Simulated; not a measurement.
HAlC, singlet along the distance Al1-H3

Starting geometry (PBE0/def2-TZVP stationary point for this spin, not checked as a minimum):

```tsv
atom	x (Å)	y (Å)	z (Å)
Al	0.0000	0.0000	0.1108
C	0.0000	0.0000	-1.8127
H	0.0000	0.0000	1.7019
```

From there H3 moves along the line of the two atoms named below, all else staying in place; atoms are numbered as listed. Energies are in kcal/mol, counted from the starting geometry at the same level.

Basis 6-31G. Only valence electrons are correlated (noble-gas cores frozen). Active spaces: valence = (8e, 9o) chosen from the atoms' valence shells.

Runs in a small pair space aren't shown, since their orbitals change along the scan. A value is left out where its run failed or describes another state than the reference as far as symmetry and spin tell, or, spin-broken singlets apart, can't be checked. The reference follows the lowest state, whose symmetry changes from Σ⁺ or Δ to Π between 2.506 and 2.991.

Full CI is exact within this basis and frozen core; it isn't the basis-set limit.

| distance Al1-H3 (Å) | full CI | unpaired electrons (full CI) | error CISDTQ | error CASSCF (valence space) | error NEVPT2 (valence space) | error MRCISD (valence space) | error MRCISD+Q (valence space) | error MRCISD+Q(relaxed) (valence space) |
| --- | --- | --- | --- | --- | --- | --- | --- | --- |
| 1.276 | 27.1 | 2.09 | -0.2 | 0.0 | 0.1 | 0.0 | 0.0 | 0.0 |
| 1.407 | 8.7 | 2.09 | -0.1 | 0.0 | 0.1 | 0.0 | 0.0 | 0.0 |
| 1.591 | 0.0 | 2.11 | 0.0 | 0.0 | 0.0 | 0.0 | 0.0 | 0.0 |
| 1.767 | 1.6 | 2.13 | 0.2 | 0.0 | -0.1 | 0.0 | 0.0 | 0.0 |
| 1.897 | 5.7 | 2.16 | 0.4 | 0.0 | -0.1 | 0.0 | 0.0 | 0.0 |
| 2.164 | 16.9 | 2.27 | 0.9 | 0.1 | 0.0 | 0.1 | 0.0 | 0.0 |
| 2.506 | 30.1 | 2.59 | 1.7 | 0.6 | 0.1 | 0.1 | 0.1 | 0.0 |
| 2.991 | 36.1 | 2.71 | 4.6 | -2.2 | -0.5 | 0.1 | 0.2 | 0.0 |
| 3.513 | 34.4 | 2.75 | – | -2.2 | -0.5 | 0.1 | 0.1 | 0.0 |
| 4.268 | 33.9 | 2.77 | 5.3 | -2.2 | -0.5 | 0.1 | 0.1 | 0.0 |
| 5.391 | 33.9 | 2.77 | 5.3 | -2.2 | -0.5 | 0.1 | 0.1 | 0.0 |

Unpaired electrons are Σ n²(2−n)² over natural occupations. Errors are those of relative energies. In total energy the starting point itself misses full CI by: CISDTQ 1.5, CASSCF (valence space) 21.4, NEVPT2 (valence space) 5.9, MRCISD (valence space) 0.7, MRCISD+Q (valence space) 0.2, MRCISD+Q(relaxed) (valence space) -0.1 kcal/mol.

Spread of the error over the points with a reference, to 5.391 Å (largest less smallest): MRCISD+Q(relaxed) (valence space) 0.0, MRCISD (valence space) 0.2, MRCISD+Q (valence space) 0.2, NEVPT2 (valence space) 0.7, CASSCF (valence space) 2.8, CISDTQ 5.5 (10 of 11 points) kcal/mol.

MRCISD+Q(relaxed) (valence space) stays parallel to the reference within 0.0 kcal/mol over the points shown. MRCISD+Q (valence space) stays parallel to the reference within 0.2 kcal/mol over the points shown. CISDTQ is cut at a fixed excitation level from one determinant, and lies 5.3 kcal/mol too high at 5.391 Å.

Cost: 273 timed runs behind this (inputs of 3 atoms) needed 0.36 s to 2.1 min of wall time each (median 4 s), on one thread of Arm Neoverse V2. Of these: PBE0/6-31G (22 runs), 0.36 to 11 s each; PBE/6-31G (11 runs), 3.8 to 9.5 s each. Launch command: `dft run in.yaml --threads 1 --pin off --events-out ev --progress --plain --max-ram 2393MiB`. This isn't a like-for-like benchmark. The hosts were shared, so the times are rough. The program was a development build.
